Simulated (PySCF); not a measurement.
## Electronic absorption of C4H8FP

Compound: C₄H₈FP.
InChI=1S/C4H8FP/c1-3(2)4(5)6/h3,6H,1-2H3

The calculation used PySCF, TDDFT CAM-B3LYP/def2-SVPD, vertical, gas phase, core orbitals frozen in the response. One conformer (not necessarily the lowest) at the GFN2-xTB geometry, without solvent, vibrations or thermal averaging. Torsions of this conformer, `[H]/[P:6]=[C:4](/[CH:2]([CH3:1])[CH3:3])[F:5]`: C1–C2–C4–F5 61°.

Problem. What does the calculation give for the low-lying excited states?

Solution. 

```tsv
state	E (eV)	λ (nm)	ν̃ (cm⁻¹)	f	|μ| (D)	symmetry	main configurations (H = HOMO, L = LUMO)
S1	5.34	232.0	43100	0.0090	0.67	A″	H-1→L (98%)
S2	5.39	230.2	43440	0.299	3.83	A′	H→L (94%)
S3	6.35	195.3	51200	0.0037	0.39	A″	H→L+2 (69%), H→L+1 (19%)
S4	6.66	186.1	53740	0.0075	0.54	A″	H-2→L (87%)
S5	6.89	180.0	55550	0.058	1.50	A″	H→L+1 (65%), H→L+2 (12%)
S6	7.82	158.6	63070	0.012	0.64	A″	H→L+4 (52%), H-3→L (17%), H→L+6 (16%)
S7	7.87	157.6	63450	0.0018	0.25	–	H-3→L (76%), H→L+4 (12%)
S8	8.00	154.9	64550	0.108	1.89	A′	H-1→L+1 (57%), H-1→L+2 (28%)
```

Triplets, Tamm–Dancoff:

```
state  E (eV)  λ (nm)  main configurations (H = HOMO, L = LUMO)
   T1    2.74   453.2                                 H→L (97%)
   T2    4.45   278.4                               H-1→L (97%)
   T3    6.02   206.0      H→L+2 (68%), H→L+5 (10%), H→L+1 (8%)
```

The lowest singlet comes at 232 nm (516 kJ/mol) in the ultraviolet; it is weak; its leading configuration is HOMO-1→LUMO (98%). The most intense listed level is S2 at 5.39 eV (230 nm, f = 0.299), 0.04 eV above S1. Löwdin shares by element: HOMO phosphorus 42%, carbon 38% or more, fluorine 10%; LUMO phosphorus 42%, carbon 35% or more, fluorine 8%, hydrogen 7% or more. Weighted by f, the mean energy of these states is 6.22 eV. Orbital energies (eV): HOMO-3 -11.47, HOMO-2 -11.00, HOMO-1 -9.61, HOMO -8.38, LUMO -0.33, LUMO+1 1.21, LUMO+2 1.82. The listed states span 2.66 eV, and the widest gap between neighbours is 0.96 eV (S2 to S3). Symmetry labels in Cs follow from the direction of the transition dipole and are given only for states with f of 0.002 or more. The window holds the lowest 8 singlets.

Hardware: one thread of an Arm Neoverse V1, shared host. Cost: 33 s of wall time, 0.84 GiB resident at most.
